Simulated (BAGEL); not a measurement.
# One shape, several levels: AlBH4O (SMILES B[O][AlH2])

We compute a comparison of 6 runs (HF/STO-3G, HF/3-21G, B3LYP/6-31G*, B3LYP/pcseg-1, PBE0/def2-SVP) of AlBH4O. 

The calculation is run with BAGEL 1.2.2.

2 further runs of the same task are left out: 2 set aside as unsound or not needed.

## 1. The molecule

AlBH4O has 7 atoms, charge 0, and is taken as a singlet. As SMILES, `B[O][AlH2]`. Geometry: a GFN2-xTB relaxation, a rough one for these elements and not checked as a minimum.

Bond lengths: B1–O2 1.337 Å, O2–Al3 1.663 Å, B1–H4 1.177 Å, B1–H5 1.177 Å, Al3–H6 1.534 Å, Al3–H7 1.534 Å. Angles: B1–O2–Al3 179.9°, O2–B1–H4 119.6°, O2–B1–H5 119.5°, O2–Al3–H6 118.9°, O2–Al3–H7 118.9°, H4–B1–H5 120.9°, H6–Al3–H7 122.3°.

## 2. The energy at HF/STO-3G (run 1)

File hf.json:

```json
{ "bagel": [

{
  "title": "molecule",
  "basis": "sto-3g",
  "df_basis": "qzvpp-jkfit",
  "angstrom": "true",
  "geometry": [
    { "atom": "B", "xyz": [   -1.239790,    0.460500,   -0.755050 ] },
    { "atom": "O", "xyz": [   -0.151010,    0.055000,   -0.092790 ] },
    { "atom": "Al", "xyz": [    1.203290,   -0.447170,    0.732080 ] },
    { "atom": "H", "xyz": [   -1.722060,   -0.243360,   -1.565440 ] },
    { "atom": "H", "xyz": [   -1.702020,    1.516540,   -0.519180 ] },
    { "atom": "H", "xyz": [    1.819640,    0.486770,    1.781480 ] },
    { "atom": "H", "xyz": [    1.791950,   -1.828280,    0.418900 ] }
  ]
},
{
  "title": "hf",
  "df": "false"
},
{
  "title": "print",
  "file": "orbitals.molden",
  "orbitals": "true"
}

]}
```

Launch:

```
BAGEL_NUM_THREADS=1 BAGEL hf.json > hf.out
```

Log:

```text
* using 1 threads per process

  ===============================================================
  ===============================================================

  *** Geometry ***

  { "atom" : "B", "xyz" : [     -2.342864,      0.870219,     -1.426838 ] },
  { "atom" : "O", "xyz" : [     -0.285368,      0.103935,     -0.175348 ] },
  { "atom" : "Al", "xyz" : [      2.273889,     -0.845029,      1.383431 ] },
  { "atom" : "H", "xyz" : [     -3.254222,     -0.459884,     -2.958253 ] },
  { "atom" : "H", "xyz" : [     -3.216352,      2.865845,     -0.981108 ] },
  { "atom" : "H", "xyz" : [      3.438621,      0.919862,      3.366509 ] },
  { "atom" : "H", "xyz" : [      3.386295,     -3.454948,      0.791606 ] },

  Number of auxiliary basis functions:      352

  Since a DF basis is specified, we compute 2- and 3-index integrals:
    o Being stored without compression. Storage requirement is 0.001 GB

  Number of basis functions:       23
  Number of electrons      :       30

    * METHOD: MOLECULE                             0.07

  *** RHF ***

  === Nuclear Repulsion ===
    86.7543109197

      * DIIS with orbital gradients will be used.

  === RHF iteration (sto-3g) ===
      0       -339.41929810          0.03459161           0.02
      1       -339.60925532          0.01186935           0.02
      2       -339.63061869          0.00326814           0.02
      3       -339.63244787          0.00024765           0.02
      4       -339.63246331          0.00004130           0.02
      5       -339.63246377          0.00000986           0.02
      6       -339.63246380          0.00000294           0.02
      7       -339.63246381          0.00000044           0.02
      8       -339.63246381          0.00000011           0.02
      9       -339.63246381          0.00000003           0.02
     10       -339.63246381          0.00000001           0.02
    * SCF iteration converged.

    * Permanent dipole moment:
           (   -0.635828,     0.236112,    -0.385278) a.u.

    * METHOD: HF                                   0.30

    * METHOD: PRINT                                0.00

  ===============================================================
```

It took 0.76 s on 1 thread of Intel Xeon Platinum 8488C (Sapphire Rapids), shared host; peak memory 0.08 GiB.

## 3. The energy at HF/3-21G (run 2)

File input.json:

```json
{ "bagel": [

{
  "title": "molecule",
  "basis": "3-21g",
  "df_basis": "qzvpp-jkfit",
  "angstrom": true,
  "geometry": [
    { "atom": "B", "xyz": [      -1.239790,       0.460500,      -0.755050 ] },
    { "atom": "O", "xyz": [      -0.151010,       0.055000,      -0.092790 ] },
    { "atom": "Al", "xyz": [       1.203290,      -0.447170,       0.732080 ] },
    { "atom": "H", "xyz": [      -1.722060,      -0.243360,      -1.565440 ] },
    { "atom": "H", "xyz": [      -1.702020,       1.516540,      -0.519180 ] },
    { "atom": "H", "xyz": [       1.819640,       0.486770,       1.781480 ] },
    { "atom": "H", "xyz": [       1.791950,      -1.828280,       0.418900 ] }
  ]
},

{
  "title": "hf",
  "df": false
},

{
  "title": "print",
  "file": "orbitals.molden",
  "orbitals": true
}

]}
```

Launch:

```
BAGEL_NUM_THREADS=1 BAGEL input.json > input.out
```

Log:

```text
* using 1 threads per process

  ===============================================================
  ===============================================================

  *** Geometry ***

  { "atom" : "B", "xyz" : [     -2.342864,      0.870219,     -1.426838 ] },
  { "atom" : "O", "xyz" : [     -0.285368,      0.103935,     -0.175348 ] },
  { "atom" : "Al", "xyz" : [      2.273889,     -0.845029,      1.383431 ] },
  { "atom" : "H", "xyz" : [     -3.254222,     -0.459884,     -2.958253 ] },
  { "atom" : "H", "xyz" : [     -3.216352,      2.865845,     -0.981108 ] },
  { "atom" : "H", "xyz" : [      3.438621,      0.919862,      3.366509 ] },
  { "atom" : "H", "xyz" : [      3.386295,     -3.454948,      0.791606 ] },

  Number of auxiliary basis functions:      352

  Since a DF basis is specified, we compute 2- and 3-index integrals:
    o Being stored without compression. Storage requirement is 0.004 GB

  Number of basis functions:       39
  Number of electrons      :       30

    * METHOD: MOLECULE                             0.07

  *** RHF ***

  === Nuclear Repulsion ===
    86.7543109197

      * DIIS with orbital gradients will be used.

  === RHF iteration (3-21g) ===
      0       -338.88953896          0.04366274           0.03
      1       -340.70507928          0.04364511           0.03
      2       -341.94382852          0.01199728           0.03
      3       -341.97806782          0.00344341           0.03
      4       -341.98150700          0.00076504           0.03
      5       -341.98170756          0.00026143           0.03
      6       -341.98172191          0.00008383           0.03
      7       -341.98172377          0.00002086           0.03
      8       -341.98172389          0.00000450           0.03
      9       -341.98172389          0.00000089           0.02
     10       -341.98172389          0.00000021           0.02
     11       -341.98172389          0.00000004           0.02
     12       -341.98172389          0.00000001           0.02
     13       -341.98172389          0.00000000           0.02
    * SCF iteration converged.

    * Permanent dipole moment:
           (   -0.360169,     0.133357,    -0.217539) a.u.

    * METHOD: HF                                   0.42

    * METHOD: PRINT                                0.00

  ===============================================================
```

It took 0.91 s on 1 thread of Intel Xeon Platinum 8488C (Sapphire Rapids), shared host; peak memory 0.08 GiB.

Runs 3 to 4 aren't shown in full; the table further down has their settings and results.

## 4. Energy and gradient at B3LYP/pcseg-1 (density fitting with qzvpp-jkfit) (run 5)

File calc.json:

```json
{ "bagel" : [

{
  "title" : "molecule",
  "basis" : "pcseg-1.json",
  "df_basis" : "qzvpp-jkfit",
  "angstrom" : false,
  "geometry" : [
    { "atom" : "B", "xyz" : [    -2.34286355,     0.87021888,    -1.42683771 ] },
    { "atom" : "O", "xyz" : [    -0.28536754,     0.10393494,    -0.17534769 ] },
    { "atom" : "Al", "xyz" : [     2.27388855,    -0.84502883,     1.38343070 ] },
    { "atom" : "H", "xyz" : [    -3.25422177,    -0.45988375,    -2.95825286 ] },
    { "atom" : "H", "xyz" : [    -3.21635166,     2.86584526,    -0.98110801 ] },
    { "atom" : "H", "xyz" : [     3.43862125,     0.91986199,     3.36650930 ] },
    { "atom" : "H", "xyz" : [     3.38629473,    -3.45494848,     0.79160627 ] }
  ]
},

{
  "title" : "force",
  "method" : [
    {
      "title" : "ks",
      "xc_func" : "b3lyp"
    }
  ]
}

]}
```

The basis set pcseg-1 is read from a file made from the Basis Set Exchange's data (not shown).

Launch:

```
BAGEL_NUM_THREADS=1 BAGEL calc.json > calc.out
```

Log:

```text
* using 1 threads per process

  ===============================================================
  ===============================================================

  *** Geometry ***

  { "atom" : "B", "xyz" : [     -2.342864,      0.870219,     -1.426838 ] },
  { "atom" : "O", "xyz" : [     -0.285368,      0.103935,     -0.175348 ] },
  { "atom" : "Al", "xyz" : [      2.273889,     -0.845029,      1.383431 ] },
  { "atom" : "H", "xyz" : [     -3.254222,     -0.459884,     -2.958253 ] },
  { "atom" : "H", "xyz" : [     -3.216352,      2.865845,     -0.981108 ] },
  { "atom" : "H", "xyz" : [      3.438621,      0.919862,      3.366509 ] },
  { "atom" : "H", "xyz" : [      3.386295,     -3.454948,      0.791606 ] },

  Number of auxiliary basis functions:      352

[... 12 lines left out ...]
    * Removing 10553 points whose weight is below 1.00e-10
[... 13 lines left out ...]
    * SCF iteration converged.
[... 1 line left out ...]
    * Permanent dipole moment:
[... 2 lines left out ...]
  * Nuclear energy gradient

    o Atom   0
        x         -0.0038993967
        y          0.0014328714
        z         -0.0023626747
    o Atom   1
        x          0.0152217292
        y         -0.0055773026
        z          0.0093322453
    o Atom   2
        x         -0.0144417378
        y          0.0052640122
        z         -0.0089231213
    o Atom   3
        x          0.0064590916
        y          0.0091986260
        z          0.0107267386
    o Atom   4
        x          0.0062708096
        y         -0.0139633476
        z         -0.0030118635
    o Atom   5
        x         -0.0049138776
        y         -0.0087302613
        z         -0.0090663807
    o Atom   6
        x         -0.0046857872
        y          0.0123726612
        z          0.0033108390
  * Gradient computed with                              2.74

    * METHOD: FORCE                                7.89

  ===============================================================
```

Wall time 8.7 s (1 thread of Intel Xeon Platinum 8488C (Sapphire Rapids), shared host); peak memory 0.69 GiB.

## 5. Energy and gradient at PBE0/def2-SVP (density fitting with qzvpp-jkfit) (run 6)

input.json: that of step 3 with these lines changed.

```diff
@@ -4,5 +4,5 @@
   "title": "molecule",
-  "basis": "3-21g",
+  "basis": "svp",
   "df_basis": "qzvpp-jkfit",
-  "angstrom": true,
+  "angstrom": "true",
   "geometry": [
@@ -19,10 +19,6 @@
 {
-  "title": "hf",
-  "df": false
-},
-
-{
-  "title": "print",
-  "file": "orbitals.molden",
-  "orbitals": true
+  "title": "force",
+  "method": [
+    { "title": "ks", "xc_func": "pbe0" }
+  ]
 }
```

Launch:

```
BAGEL_NUM_THREADS=1 BAGEL input.json > input.out
```

Log:

```text
* using 1 threads per process

  ===============================================================
  ===============================================================

  *** Geometry ***

  { "atom" : "B", "xyz" : [     -2.342864,      0.870219,     -1.426838 ] },
  { "atom" : "O", "xyz" : [     -0.285368,      0.103935,     -0.175348 ] },
  { "atom" : "Al", "xyz" : [      2.273889,     -0.845029,      1.383431 ] },
  { "atom" : "H", "xyz" : [     -3.254222,     -0.459884,     -2.958253 ] },
  { "atom" : "H", "xyz" : [     -3.216352,      2.865845,     -0.981108 ] },
  { "atom" : "H", "xyz" : [      3.438621,      0.919862,      3.366509 ] },
  { "atom" : "H", "xyz" : [      3.386295,     -3.454948,      0.791606 ] },

  Number of auxiliary basis functions:      352

[... 12 lines left out ...]
    * Removing 10553 points whose weight is below 1.00e-10
[... 13 lines left out ...]
    * SCF iteration converged.
[... 1 line left out ...]
    * Permanent dipole moment:
[... 2 lines left out ...]
  * Nuclear energy gradient

    o Atom   0
        x         -0.0111288765
        y          0.0041295479
        z         -0.0067586257
    o Atom   1
        x          0.0172286156
        y         -0.0063247033
        z          0.0105533194
    o Atom   2
        x         -0.0118729384
        y          0.0043128266
        z         -0.0073517844
    o Atom   3
        x          0.0081847408
        y          0.0116528155
        z          0.0135889713
    o Atom   4
        x          0.0079288585
        y         -0.0176807993
        z         -0.0038161186
    o Atom   5
        x         -0.0052924958
        y         -0.0095466551
        z         -0.0098505660
    o Atom   6
        x         -0.0050435044
        y          0.0134634564
        z          0.0036473038
  * Gradient computed with                              2.70

    * METHOD: FORCE                                7.27

  ===============================================================
```

Run time: 7.8 s. Hardware: 1 thread of Intel Xeon Platinum 8488C (Sapphire Rapids), shared host; peak memory 0.69 GiB.

## 6. The series

```tsv
run	level	integral approximation	task	energy (Eh)	dipole moment (D)	wall time
1	HF/STO-3G	none	energy	-339.632464	1.98	0.76 s
2	HF/3-21G	none	energy	-341.981724	1.12	0.91 s
3	B3LYP/6-31G* (density fitting with qzvpp-jkfit, spherical functions)	qzvpp-jkfit	gradient	-344.973692	0.98	8.7 s
4	B3LYP/6-31G* (density fitting with qzvpp-jkfit, Cartesian functions)	qzvpp-jkfit	energy	-344.976878	0.97	5.4 s
5	B3LYP/pcseg-1 (density fitting with qzvpp-jkfit)	qzvpp-jkfit	gradient	-344.967864	1.10	8.7 s
6	PBE0/def2-SVP (density fitting with qzvpp-jkfit)	qzvpp-jkfit	gradient	-344.567810	0.95	7.8 s
```

## 7. Summary of results

```
                       quantity          value
            run 6: total energy  -344.56781 Eh
           run 6: dipole moment         0.95 D
run 6: largest force on an atom     1.089 eV/Å
```

The dipole moment (its size) runs from 0.95 D (PBE0/def2-SVP) to 1.98 D (HF/STO-3G). The two ends differ in method and basis. Over runs 1, 2, 4 the HOMO–LUMO gap runs from 5.77 eV (B3LYP/6-31G*) to 15.66 eV (HF/STO-3G). Totals of different functionals can't be ranked against each other. In run 1 the basis is minimal, so the values are rough. All runs together took 32 s, the longest 8.7 s.
